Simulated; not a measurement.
Cohesive energy of chalcopyrite AgGaSe2 at several levels of theory

No measured value is used here.

```tsv
level (code)	value (eV/atom)	cell (Å³/atom)
LDA	3.93	23.46
PBE	3.05	25.73
RPBE	2.66	26.86
PBEsol-D3(BJ)	3.77	23.51
r²SCAN	3.23	24.87
r²SCAN-D4	3.37	24.53
HSE06	3.03	25.13
```

RPBE: the cell is over a tenth larger than the published one, in line with this functional's known tendency to overestimate the volumes of solids. Each level is taken at its own relaxed cell. Cutoffs and k meshes differ between the levels. The program's density-functional and Hartree–Fock values are scalar-relativistic unless marked +SOC, with PAW data made under PBE.

The program is a first-principles code.
